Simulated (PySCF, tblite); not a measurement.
# SiF4: metal-cation adducts

Wanted: metal-cation adducts for SiF4 (`F[Si](F)(F)F`).

Programs: tblite 0.8.0 and PySCF 2.14.0, with routines of our own; each step states its level. All values are computed. Atoms count from 0.

### 1 The system as given

5 atoms, charge 0, multiplicity 1; geometry from: start built from the parent or by distance geometry.

### 2 Relaxing the molecule with GFN2-xTB

What the job is given:

```
{"job": {"kind": "relax", "xc": "GFN2-xTB", "basis": "xTB"}, "charge": 0, "multiplicity": 1}
F      1.666200    -0.183800     0.291300
Si     0.002600     0.022700    -0.042800
F     -0.322800     1.603900    -0.389800
F     -0.851500    -0.400200     1.350700
F     -0.477300    -1.036800    -1.243700
```

Command:

```console
OMP_NUM_THREADS=1 python redox_run.py task.json out
```

The driver reads the jobs from task.json and runs them one after another.

Output:

```text
step      E/eV     max force
  0    -567.80204    3.534
  1    -568.31061    2.603
  2    -568.42643    3.556
  3    -568.64298    0.901
  4    -568.66051    0.236
  5    -568.66216    0.125
  6    -568.66282    0.137
  7    -568.66529    0.084
  8    -568.66554    0.034
  9    -568.66558    0.019
 10    -568.66560    0.021
 11    -568.66567    0.033
 12    -568.66574    0.038
 13    -568.66580    0.024
 14    -568.66581    0.007
```

Along the way:

```
step  energy from step 0 (eV)  largest force (eV/Å)
   0                   0.0000                3.5338
   1                  -0.5086                2.6031
   2                  -0.6244                3.5558
   3                  -0.8409                0.9006
   4                  -0.8585                0.2359
   5                  -0.8601                0.1245
   6                  -0.8608                0.1372
   7                  -0.8632                0.0845
   8                  -0.8635                0.0342
   9                  -0.8635                0.0194
  10                  -0.8636                0.0205
  11                  -0.8636                0.0333
  12                  -0.8637                0.0380
  13                  -0.8638                0.0244
  14                  -0.8638                0.0073
```

Close pairs (by a distance rule), those that changed most:

| bond | before (Å) | after (Å) | change (Å) |
| --- | --- | --- | --- |
| F0–Si1 | 1.709 | 1.566 | -0.143 |
| Si1–F3 | 1.688 | 1.566 | -0.122 |
| Si1–F4 | 1.672 | 1.566 | -0.106 |
| Si1–F2 | 1.651 | 1.566 | -0.085 |

The next job starts from the end point, and lists it.

### 3 Infrared spectrum with GFN2-xTB

What the job is given:

```
{"job": {"kind": "ir", "xc": "GFN2-xTB", "basis": "xTB"}, "charge": 0, "multiplicity": 1}
F      1.537500    -0.169542     0.258738
Si     0.003593     0.001235    -0.006849
F     -0.297879     1.488833    -0.392038
F     -0.795114    -0.375087     1.286563
F     -0.430856    -0.939734    -1.180784
```

Output:

```text
mode    cm-1     km/mol
  1     170.0      0.00
  2     170.1      0.00
  3     270.1     80.84
  4     270.2     80.83
  5     270.2     80.83
  6     786.4      0.00
  7    1018.2    309.02
  8    1018.4    309.05
  9    1018.6    309.08
ZPE 29.861  H(298)-E 47.075  G(298)-E -41.518 kJ/mol  S 297.14 J/(mol K)
```

Which atoms move in the most intense modes:

```
cm⁻¹  km/mol                                atoms
 270    80.8  Si1 25 %, F2 19 %, F4 19 %, F3 19 %
 270    80.8  Si1 25 %, F4 19 %, F3 19 %, F0 19 %
 270    80.8  Si1 25 %, F0 19 %, F2 19 %, F3 19 %
1018   309.0           Si1 49 %, F3 25 %, F0 25 %
1018   309.1           Si1 49 %, F4 34 %, F3 12 %
1019   309.1                    Si1 49 %, F2 38 %
```

### 4 Geometry optimisation at PBE0-D3(BJ)/def2-SVP

What the job is given:

```
{"job": {"xc": "PBE0", "basis": "def2-SVP", "d3": "d3bj", "grid": 1, "kind": "geom"}, "charge": 0, "multiplicity": 1}
F      1.537500    -0.169542     0.258738
Si     0.003593     0.001235    -0.006849
F     -0.297879     1.488833    -0.392038
F     -0.795114    -0.375087     1.286563
F     -0.430856    -0.939734    -1.180784
```

Output:

```text
step   0  E = -688.20353011  max force = 0.017416
step   1  E = -688.20489280  max force = 0.000906
step   2  E = -688.20492233  max force = 0.000306
step   3  E = -688.20502683  max force = 0.002069
step   4  E = -688.20506221  max force = 0.001336
step   5  E = -688.20508672  max force = 0.000624
step   6  E = -688.20508980  max force = 0.000187
optimisation converged
```

It took 10 s on 1 thread of Arm Neoverse V1, shared host.

Step by step:

| step | energy from step 0 (eV) | largest force component (eV/Å) |
| --- | --- | --- |
| 0 | 0.0000 | 0.8956 |
| 1 | -0.0371 | 0.0466 |
| 2 | -0.0379 | 0.0157 |
| 3 | -0.0407 | 0.1064 |
| 4 | -0.0417 | 0.0687 |
| 5 | -0.0424 | 0.0321 |
| 6 | -0.0424 | 0.0096 |

Distances of close pairs at the start and the end, largest changes first:

```csv
bond,before (Å),after (Å),change (Å)
Si1–F4,1.566,1.586,+0.020
Si1–F3,1.566,1.586,+0.020
F0–Si1,1.566,1.586,+0.020
Si1–F2,1.566,1.586,+0.020
```

The final coordinates are the input of the step that follows.

| at the end point | value |
| --- | --- |
| point group (found at 0.08 Å tolerance) | Td |
| rotational constants (GHz, main isotopes) | 3.969, 3.966, 3.962 |
| dipole moment (D) | 0.01 |

### 5 Harmonic vibrations (SiF₄): PBE0-D3(BJ)/def2-SVP

What the job is given:

```
{"job": {"xc": "PBE0", "basis": "def2-SVP", "d3": "d3bj", "grid": 2, "kind": "hessian"}, "charge": 0, "multiplicity": 1}
F      1.552397    -0.255307     0.217703
Si     0.003413     0.000712    -0.006958
F     -0.247713     1.552743    -0.214607
F     -0.805958    -0.501103     1.261594
F     -0.483131    -0.791788    -1.291978
```

Output:

```text
coarse grid: 5968 points
cycle   1  E = -687.9680027069  dE =  5.173e-01  |g| = 9.534e-01  |ddm| = 2.479e+00
cycle   2  E = -687.8470865383  dE =  1.209e-01  |g| = 1.308e+00  |ddm| = 1.530e+00
cycle   3  E = -688.1213877597  dE = -2.743e-01  |g| = 2.061e-02  |ddm| = 8.699e-01
cycle   4  E = -688.1214434687  dE = -5.571e-05  |g| = 4.261e-03  |ddm| = 1.651e-02
cycle   5  E = -688.1214464754  dE = -3.007e-06  |g| = 3.268e-04  |ddm| = 4.387e-03
final grid: 58344 points
cycle   6  E = -688.2048709379  dE = -1.134e-05  |g| = 8.966e-04  |ddm| = 5.541e-03
cycle   7  E = -688.2048708954  dE =  4.255e-08  |g| = 1.091e-03  |ddm| = 1.381e-03
cycle   8  E = -688.2048710839  dE = -1.885e-07  |g| = 6.481e-05  |ddm| = 6.896e-04
cycle   9  E = -688.2048710843  dE = -4.866e-10  |g| = 3.164e-05  |ddm| = 5.027e-05
cycle  10  E = -688.2048710845  dE = -1.414e-10  |g| = 1.145e-05  |ddm| = 2.492e-05
cycle  11  E = -688.2048710845  dE = -2.501e-11  |g| = 3.912e-07  |ddm| = 6.713e-06
converged SCF energy = -688.2048710845

mode    cm-1
  1     247.9
  2     248.5
  3     370.4
  4     370.5
  5     370.7
  6     785.9
  7    1040.5
  8    1041.0
  9    1041.4
ZPE 32.998  H(298)-E 48.617  G(298)-E -36.415 kJ/mol  S 285.20 J/(mol K)
```

Wall time 27 s (1 thread of Arm Neoverse V1, shared host); peak memory 1.1 GiB.

Zero-point energy 33.00 kJ/mol (xTB gave 29.86).

### 6 Single point (SiF₄): wB97X-D3(BJ)/def2-TZVP

Geometry: PBE0-D3(BJ)/def2-SVP.

What the job is given:

```
{"job": {"kind": "sp", "xc": "wB97X", "basis": "def2-TZVP", "d3": "d3bj", "grid": 2}, "charge": 0, "multiplicity": 1}
F      1.552397    -0.255307     0.217703
Si     0.003413     0.000712    -0.006958
F     -0.247713     1.552743    -0.214607
F     -0.805958    -0.501103     1.261594
F     -0.483131    -0.791788    -1.291978
```

Output:

```text
coarse grid: 5968 points
cycle   1  E = -689.2147727307  dE =  4.278e-01  |g| = 9.436e-01  |ddm| = 2.116e+00
cycle   2  E = -689.2242197935  dE = -9.447e-03  |g| = 1.015e+00  |ddm| = 8.997e-01
cycle   3  E = -689.3567215910  dE = -1.325e-01  |g| = 4.215e-02  |ddm| = 4.034e-01
cycle   4  E = -689.3570378516  dE = -3.163e-04  |g| = 1.020e-02  |ddm| = 3.617e-02
cycle   5  E = -689.3570660607  dE = -2.821e-05  |g| = 1.508e-03  |ddm| = 1.236e-02
cycle   6  E = -689.3570666467  dE = -5.860e-07  |g| = 3.809e-04  |ddm| = 1.849e-03
final grid: 58344 points
cycle   7  E = -689.3705853669  dE = -5.508e-05  |g| = 1.140e-02  |ddm| = 1.239e-02
cycle   8  E = -689.3705841685  dE =  1.198e-06  |g| = 1.167e-02  |ddm| = 7.766e-03
cycle   9  E = -689.3706008989  dE = -1.673e-05  |g| = 2.717e-04  |ddm| = 4.135e-03
cycle  10  E = -689.3706009070  dE = -8.117e-09  |g| = 6.616e-05  |ddm| = 1.202e-04
converged SCF energy = -689.3706009070
```

Wall time 3.4 s (1 thread of Arm Neoverse V1, shared host).

### 7 Optimising the geometry with GFN2-xTB

This step treats SiAgF₄+, `F[Si](F)(F)F.[Ag+]`.

What the job is given:

```
{"job": {"kind": "relax", "xc": "GFN2-xTB", "basis": "xTB"}, "charge": 1, "multiplicity": 1}
F      1.568600    -0.261400     0.212400
Si    -0.007300     0.009400    -0.030000
F     -0.230300     1.545100    -0.211400
F     -0.808500    -0.486500     1.241000
F     -0.486400    -0.795600    -1.280600
Ag     3.612800    -0.502500     0.593400
```

Output:

```text
step      E/eV     max force
  0    -661.52340    2.216
  1    -661.62417    1.135
  2    -661.70164    0.871
  3    -661.76276    0.744
  4    -661.78383    0.186
  5    -661.78501    0.076
  6    -661.78536    0.055
  7    -661.78563    0.067
  8    -661.78610    0.076
  9    -661.78661    0.069
 10    -661.78692    0.050
 11    -661.78700    0.018
 12    -661.78701    0.011
 13    -661.78702    0.010
 14    -661.78703    0.019
 15    -661.78705    0.024
 16    -661.78708    0.021
 17    -661.78710    0.014
 18    -661.78711    0.013
 19    -661.78712    0.019
 20    -661.78714    0.028
 21    -661.78718    0.032
 22    -661.78722    0.025
 23    -661.78725    0.013
 24    -661.78726    0.013
 25    -661.78728    0.019
 26    -661.78732    0.033
 27    -661.78738    0.042
 28    -661.78745    0.037
 29    -661.78749    0.016
 30    -661.78749    0.002
```

Step by step:

| step | energy from step 0 (eV) | largest force (eV/Å) |
| --- | --- | --- |
| 0 | 0.0000 | 2.2162 |
| 1 | -0.1008 | 1.1345 |
| 2 | -0.1782 | 0.8708 |
| 3 | -0.2394 | 0.7442 |
| 4 | -0.2604 | 0.1861 |
| 5 | -0.2616 | 0.0756 |
| 6 | -0.2620 | 0.0546 |
| 7 | -0.2622 | 0.0669 |
| 8 | -0.2627 | 0.0761 |
| 9 | -0.2632 | 0.0691 |
| 10 | -0.2635 | 0.0495 |
| 11 | -0.2636 | 0.0181 |
| 12 | -0.2636 | 0.0110 |
| 13 | -0.2636 | 0.0104 |
| 14 | -0.2636 | 0.0189 |
| 15 | -0.2636 | 0.0236 |
| 16 | -0.2637 | 0.0210 |
| 17 | -0.2637 | 0.0136 |
| 18 | -0.2637 | 0.0135 |
| 19 | -0.2637 | 0.0188 |
| 20 | -0.2637 | 0.0279 |
| 21 | -0.2638 | 0.0323 |
| 22 | -0.2638 | 0.0253 |
| 23 | -0.2638 | 0.0133 |
| 24 | -0.2639 | 0.0128 |
| 25 | -0.2639 | 0.0188 |
| 26 | -0.2639 | 0.0334 |
| 27 | -0.2640 | 0.0425 |
| 28 | -0.2640 | 0.0371 |
| 29 | -0.2641 | 0.0162 |
| 30 | -0.2641 | 0.0022 |

Distances of close pairs at the start and the end, largest changes first:

```csv
bond,before (Å),after (Å),change (Å)
F0–Ag5,2.093,2.360,+0.266
Si1–F3,1.582,1.552,-0.030
F0–Si1,1.617,1.638,+0.021
Si1–F4,1.563,1.552,-0.010
Si1–F2,1.562,1.552,-0.010
```

The next job starts from the end point, and lists it.

### 8 Vibrational analysis with GFN2-xTB

What the job is given:

```
{"job": {"kind": "ir", "xc": "GFN2-xTB", "basis": "xTB"}, "charge": 1, "multiplicity": 1}
F      1.472416    -0.212059     0.227008
Si    -0.127352     0.029362    -0.030942
F     -0.244530     1.564217    -0.231575
F     -0.797779    -0.501981     1.264427
F     -0.430469    -0.810002    -1.301123
Ag     3.776739    -0.561082     0.596944
```

Output:

```text
mode    cm-1     km/mol
  1      39.2      0.47
  2      39.4      0.47
  3     119.9     17.44
  4     170.6      1.81
  5     170.7      1.81
  6     267.3     81.79
  7     267.4     81.75
  8     299.0     64.73
  9     691.5    241.45
 10     866.0    154.90
 11    1092.5    298.92
 12    1092.7    299.03
ZPE 30.603  H(298)-E 54.181  G(298)-E -58.697 kJ/mol  S 378.59 J/(mol K)
```

The strongest bands and the atoms that carry them (share of the mass-weighted mode):

```csv
cm⁻¹,km/mol,atoms
120,17.4,"Ag5 47 %, F2 14 %, F3 14 %, F4 14 %"
267,81.8,"F0 30 %, Si1 21 %, F3 19 %, F4 15 %"
267,81.8,"F0 30 %, Si1 21 %, F2 18 %, F4 18 %"
299,64.7,"Si1 36 %, F0 23 %, F2 13 %, F4 13 %"
692,241.4,"F0 63 %, Si1 24 %"
866,154.9,"F4 26 %, F2 26 %, F3 26 %, Si1 20 %"
1092,298.9,"Si1 50 %, F3 32 %, F4 16 %"
1093,299.0,"Si1 50 %, F2 31 %, F4 17 %"
```

### 9 Relaxing the molecule at PBE0-D3(BJ)/def2-SVP

This step treats SiAgF₄+, `F[Si](F)(F)F.[Ag+]`.

Settings changed since step 8:

```diff
@@ -1,2 +1,2 @@
-{"job": {"kind": "ir", "xc": "GFN2-xTB", "basis": "xTB"}, "charge": 1, "multiplicity": 1}
+{"job": {"xc": "PBE0", "basis": "def2-SVP", "d3": "d3bj", "grid": 1, "kind": "geom"}, "charge": 1, "multiplicity": 1}
 F      1.472416    -0.212059     0.227008
```

Output:

```text
step   0  E = -834.87650690  max force = 0.018839
step   1  E = -834.87841030  max force = 0.002589
step   2  E = -834.87850833  max force = 0.000856
step   3  E = -834.87851644  max force = 0.000551
step   4  E = -834.87853208  max force = 0.001101
step   5  E = -834.87854375  max force = 0.001574
step   6  E = -834.87856245  max force = 0.001938
step   7  E = -834.87858073  max force = 0.001546
step   8  E = -834.87859459  max force = 0.000258
optimisation converged
```

Run time: 38 s. Hardware: 1 thread of Arm Neoverse V1, shared host.

Along the way:

```
step  energy from step 0 (eV)  largest force component (eV/Å)
   0                   0.0000                          0.9687
   1                  -0.0518                          0.1331
   2                  -0.0545                          0.0440
   3                  -0.0547                          0.0283
   4                  -0.0551                          0.0566
   5                  -0.0554                          0.0809
   6                  -0.0559                          0.0997
   7                  -0.0564                          0.0795
   8                  -0.0568                          0.0133
```

Close pairs (by a distance rule), those that changed most:

| bond | before (Å) | after (Å) | change (Å) |
| --- | --- | --- | --- |
| F0–Ag5 | 2.360 | 2.295 | -0.065 |
| Si1–F2 | 1.552 | 1.574 | +0.021 |
| Si1–F4 | 1.552 | 1.573 | +0.020 |
| Si1–F3 | 1.552 | 1.572 | +0.020 |
| F0–Si1 | 1.638 | 1.647 | +0.009 |

The final coordinates are the input of the step that follows.

```
                         at the end point                value
rotational constants (GHz, main isotopes)  3.862, 0.553, 0.552
```

### 10 Harmonic vibrations (SiAgF₄+): PBE0-D3(BJ)/def2-SVP

What the job is given:

```
{"job": {"xc": "PBE0", "basis": "def2-SVP", "d3": "d3bj", "grid": 2, "kind": "hessian"}, "charge": 1, "multiplicity": 1}
F      1.502482    -0.313113     0.186030
Si    -0.101248     0.036233     0.050955
F     -0.168208     1.583400    -0.229036
F     -0.744467    -0.372127     1.426362
F     -0.619322    -0.826258    -1.157892
Ag     3.778285    -0.600974     0.249432
```

Output:

```text
coarse grid: 35824 points
cycle   1  E = -832.7214529119  dE = -9.628e+00  |g| = 1.895e+00  |ddm| = 5.504e+00
cycle   2  E = -791.1912231733  dE =  4.153e+01  |g| = 7.017e+00  |ddm| = 2.042e+01
cycle   3  E = -834.7435268607  dE = -4.355e+01  |g| = 8.686e-01  |ddm| = 1.954e+01
cycle   4  E = -834.7947980674  dE = -5.127e-02  |g| = 7.123e-01  |ddm| = 1.032e+00
cycle   5  E = -834.8784175018  dE = -8.362e-02  |g| = 2.519e-02  |ddm| = 4.342e-01
cycle   6  E = -834.8785136919  dE = -9.619e-05  |g| = 1.856e-02  |ddm| = 3.728e-02
cycle   7  E = -834.8785810677  dE = -6.738e-05  |g| = 7.400e-03  |ddm| = 1.358e-02
cycle   8  E = -834.8785903788  dE = -9.311e-06  |g| = 4.615e-03  |ddm| = 6.063e-03
cycle   9  E = -834.8785944171  dE = -4.038e-06  |g| = 8.424e-04  |ddm| = 3.478e-03
final grid: 72784 points
cycle  10  E = -834.8784196085  dE = -2.562e-08  |g| = 9.726e-04  |ddm| = 1.565e-03
cycle  11  E = -834.8784195268  dE =  8.179e-08  |g| = 1.212e-03  |ddm| = 1.552e-03
cycle  12  E = -834.8784197844  dE = -2.577e-07  |g| = 1.245e-04  |ddm| = 8.275e-04
cycle  13  E = -834.8784197873  dE = -2.863e-09  |g| = 6.192e-06  |ddm| = 9.323e-05
cycle  14  E = -834.8784197873  dE = -4.775e-12  |g| = 3.595e-06  |ddm| = 9.200e-06
converged SCF energy = -834.8784197873

mode    cm-1
  1      24.5
  2      27.2
  3     125.6
  4     242.6
  5     243.6
  6     357.9
  7     358.1
  8     389.0
  9     763.9
 10     907.5
 11    1086.5
 12    1090.4
ZPE 33.597  H(298)-E 55.778  G(298)-E -57.273 kJ/mol  S 379.17 J/(mol K)
```

Run time: 96 s. Hardware: 1 thread of Arm Neoverse V1, shared host; peak memory 1.6 GiB.

Zero-point energy 33.60 kJ/mol (xTB gave 30.60).

### 11 Single point (SiAgF₄+): wB97X-D3(BJ)/def2-TZVP

Geometry: PBE0-D3(BJ)/def2-SVP.

What the job is given:

```
{"job": {"kind": "sp", "xc": "wB97X", "basis": "def2-TZVP", "d3": "d3bj", "grid": 2}, "charge": 1, "multiplicity": 1}
F      1.502482    -0.313113     0.186030
Si    -0.101248     0.036233     0.050955
F     -0.168208     1.583400    -0.229036
F     -0.744467    -0.372127     1.426362
F     -0.619322    -0.826258    -1.157892
Ag     3.778285    -0.600974     0.249432
```

Output:

```text
coarse grid: 35824 points
cycle   1  E = -835.0761489241  dE = -9.314e+00  |g| = 2.756e+00  |ddm| = 5.168e+00
cycle   2  E = -834.5367829804  dE =  5.394e-01  |g| = 3.499e+00  |ddm| = 2.972e+00
cycle   3  E = -836.1216606500  dE = -1.585e+00  |g| = 1.831e-01  |ddm| = 1.694e+00
cycle   4  E = -836.1265405628  dE = -4.880e-03  |g| = 1.150e-01  |ddm| = 1.633e-01
cycle   5  E = -836.1284217743  dE = -1.881e-03  |g| = 1.811e-02  |ddm| = 5.300e-02
cycle   6  E = -836.1286410164  dE = -2.192e-04  |g| = 7.128e-03  |ddm| = 2.894e-02
cycle   7  E = -836.1287118748  dE = -7.086e-05  |g| = 2.814e-03  |ddm| = 2.120e-02
cycle   8  E = -836.1287277041  dE = -1.583e-05  |g| = 7.812e-04  |ddm| = 1.485e-02
cycle   9  E = -836.1287283851  dE = -6.810e-07  |g| = 3.631e-04  |ddm| = 3.245e-03
final grid: 72784 points
cycle  10  E = -836.1287679246  dE = -2.753e-07  |g| = 3.672e-04  |ddm| = 7.563e-04
cycle  11  E = -836.1287679276  dE = -2.971e-09  |g| = 3.835e-04  |ddm| = 3.195e-04
cycle  12  E = -836.1287679469  dE = -1.935e-08  |g| = 3.140e-05  |ddm| = 1.396e-04
cycle  13  E = -836.1287679479  dE = -9.684e-10  |g| = 1.326e-05  |ddm| = 7.967e-05
converged SCF energy = -836.1287679479
```

Wall time 9.3 s (1 thread of Arm Neoverse V1, shared host); peak memory 0.78 GiB.

### 12 Optimising the geometry with GFN2-xTB

This step treats NaSiF4+, `F[Si](F)(F)F.[Na+]`.

What the job is given:

```
{"job": {"kind": "relax", "xc": "GFN2-xTB", "basis": "xTB"}, "charge": 1, "multiplicity": 1}
F      1.568600    -0.261400     0.212400
Si    -0.007300     0.009400    -0.030000
F     -0.230300     1.545100    -0.211400
F     -0.808500    -0.486500     1.241000
F     -0.486400    -0.795600    -1.280600
Na     3.828100    -0.528000     0.633300
```

Output:

```text
step      E/eV     max force
  0    -563.95203    1.384
  1    -563.98237    0.425
  2    -563.99118    0.391
  3    -564.00913    0.435
  4    -564.02186    0.344
  5    -564.02591    0.158
  6    -564.02691    0.108
  7    -564.02733    0.111
  8    -564.02803    0.115
  9    -564.03021    0.201
 10    -564.03585    0.409
 11    -564.04016    0.699
 12    -564.04885    0.478
 13    -564.06230    0.105
 14    -564.06305    0.068
 15    -564.06326    0.063
 16    -564.06382    0.095
 17    -564.06421    0.119
 18    -564.06475    0.088
 19    -564.06491    0.036
 20    -564.06496    0.022
 21    -564.06500    0.028
 22    -564.06506    0.037
 23    -564.06510    0.027
 24    -564.06512    0.008
```

Relaxation path:

| step | energy from step 0 (eV) | largest force (eV/Å) |
| --- | --- | --- |
| 0 | 0.0000 | 1.3840 |
| 1 | -0.0303 | 0.4251 |
| 2 | -0.0391 | 0.3912 |
| 3 | -0.0571 | 0.4348 |
| 4 | -0.0698 | 0.3442 |
| 5 | -0.0739 | 0.1580 |
| 6 | -0.0749 | 0.1077 |
| 7 | -0.0753 | 0.1109 |
| 8 | -0.0760 | 0.1149 |
| 9 | -0.0782 | 0.2009 |
| 10 | -0.0838 | 0.4094 |
| 11 | -0.0881 | 0.6988 |
| 12 | -0.0968 | 0.4783 |
| 13 | -0.1103 | 0.1051 |
| 14 | -0.1110 | 0.0684 |
| 15 | -0.1112 | 0.0628 |
| 16 | -0.1118 | 0.0947 |
| 17 | -0.1122 | 0.1193 |
| 18 | -0.1127 | 0.0881 |
| 19 | -0.1129 | 0.0356 |
| 20 | -0.1129 | 0.0222 |
| 21 | -0.1130 | 0.0278 |
| 22 | -0.1130 | 0.0372 |
| 23 | -0.1131 | 0.0266 |
| 24 | -0.1131 | 0.0085 |

Distances of close pairs at the start and the end, largest changes first:

```csv
bond,before (Å),after (Å),change (Å)
F0–Na5,2.314,2.009,-0.305
Si1–F3,1.582,1.552,-0.030
F0–Si1,1.617,1.629,+0.012
Si1–F4,1.563,1.552,-0.011
Si1–F2,1.562,1.552,-0.010
```

The end geometry stands in the next job.

### 13 Infrared spectrum with GFN2-xTB

What the job is given:

```
{"job": {"kind": "ir", "xc": "GFN2-xTB", "basis": "xTB"}, "charge": 1, "multiplicity": 1}
F      1.555924    -0.248076     0.225709
Si    -0.033707     0.010601    -0.018863
F     -0.122264     1.548714    -0.209859
F     -0.693990    -0.514613     1.283959
F     -0.360396    -0.817967    -1.289408
Na     3.518799    -0.495725     0.573167
```

Output:

```text
mode    cm-1     km/mol
  1      27.2      8.82
  2      27.8      8.74
  3     146.3     58.17
  4     171.9      2.06
  5     173.1      2.31
  6     273.7     94.13
  7     275.0     93.57
  8     290.2     56.71
  9     719.1    169.91
 10     868.5    154.17
 11    1088.9    309.72
 12    1091.7    309.60
ZPE 30.824  H(298)-E 54.347  G(298)-E -57.346 kJ/mol  S 374.62 J/(mol K)
```

Which atoms move in the most intense modes:

```
cm⁻¹  km/mol                                atoms
 146    58.2                             Na5 78 %
 274    94.1  F0 34 %, Si1 20 %, F4 19 %, F3 15 %
 275    93.6  F0 34 %, Si1 20 %, F2 18 %, F3 16 %
 290    56.7  Si1 33 %, F0 21 %, F2 14 %, F3 14 %
 719   169.9                    F0 60 %, Si1 22 %
 868   154.2  F2 25 %, F3 25 %, F4 24 %, Si1 22 %
1089   309.7           Si1 50 %, F2 29 %, F3 20 %
1092   309.6           Si1 50 %, F4 33 %, F3 13 %
```

(Part 1 of 3 ends here.)
